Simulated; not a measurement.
## Loss of H2: C5H11N → C5H9N + H2

Species: C5H11N `C1CCNCC1`, singlet; C5H9N (1,2,3,6-tetrahydropyridine) `C1=CCNCC1`, singlet; H2 (hydrogen), singlet. 

Shapes, held fixed at every level: PBE0-D4/def2-TZVP. Flexible molecules stand in one conformer, not always the lowest. Programs: an electronic-structure code. Electronic energies: no zero-point or thermal term.

```csv
level,kind,ΔE (kJ/mol),less CCSD(T)/CBS estimate
HF/def2-SVP,Hartree–Fock,+157.8,+7.6
PBE-D4/def2-TZVPP,GGA,+148.8,-1.4
B3LYP-D4/def2-TZVPP,global hybrid,+141.7,-8.5
PBE0-D4/def2-TZVPP,global hybrid,+162.6,+12.4
wB97X-V/def2-TZVPP,range-separated hybrid,+162.0,+11.8
MP2/def2-TZVPP,perturbation theory,+154.6,+4.4
CCSD(T)/def2-SVP,coupled cluster or CI,+159.1,+8.9
CCSD(T)/CBS estimate,coupled cluster or CI,+150.2,0.0
```

The highest level, CCSD(T)/CBS estimate, gives ΔE = +150.2 kJ/mol; the levels span +141.7 to +162.6. The column of differences is taken from that level and isn't an error. No measured value is set beside it here. The CBS estimate extrapolates MP2 from def2-TZVPP and def2-QZVPP and adds CCSD(T) − MP2 in the triple-zeta set, cores frozen; for H2 it overshoots the exact energy by about 1 mEh.

Cost: 20 of the runs behind this (inputs of 2 to 17 atoms) took 0.05 to 99 s of wall time each (median 2.6 s), on 2 threads of AMD EPYC 7R13 (where recorded), plus one NVIDIA H100 GPU for 13 of the runs. Some hosts and some GPUs were shared, so the times are rough. The program was a development build.
